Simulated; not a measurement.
The input, for the program:

```yaml
crystal:
  periodic: [false, false, false]
  atoms:
    - {symbol: B, position_ang: [0.000000, 0.000000, 0.000000]}
    - {symbol: N, position_ang: [0.000000, 0.000000, 1.281000]}
basis:
  gaussian: {orbitals: def2-TZVPP}
total_charge: 1
magnetization: {spin_polarized: false, initial_magnetization: 1}
correlation: {method: ccsdtq, electrons: all}
scf: {lower_state_search: off}
```

```sh
$ dft run in.yaml --threads 1 --pin off --events-out ev --progress --plain --max-ram 2393MiB
```

What does the program do with this input?

Out of memory. The input was made wrong on purpose (too large for memory), so the run isn't a sound calculation of what was asked.
```
these checks for a lower state are left out or cut short: stability, starts, cluster_reference, orbital_swaps, neighbouring_geometries, increment
727 factors; integrals over basis functions are off by at most 2.2e-7 eV
mean field evaluation 1: about -2130.5785 eV, gradient 5.1e1 eV
mean field evaluation 2: about -2130.5811 eV, gradient 5.1e1 eV
mean field evaluation 4: about -2136.7211 eV, gradient 1.4e1 eV
mean field evaluation 8: about -2137.3955 eV, gradient 4.7e-1 eV
mean field evaluation 16: about -2137.3997 eV, gradient 2.0e-6 eV
mean field -2137.39969897 eV, -78.5479901556 hartree, gradient 2.0e-6 eV, S^2 0.750000; 0 other end points of the search recorded, 0 dependent functions left out
reference -2137.39969897 eV, -78.5479901556 hartree; 6, 5 occupied and 56, 57 virtual orbitals, 727 factors
Error: with its amplitudes the run needs 13.35 GiB of memory by its plan, which may be too low or too high, and 2.33 GiB are given
refused for memory
```

A run of the CCSDTQ/def2-TZVPP calculation behind this (2 atoms in its input) lasted 1.8 s of wall time on one thread of Arm Neoverse V1. The host was shared, so the time is rough. The program was a development build.
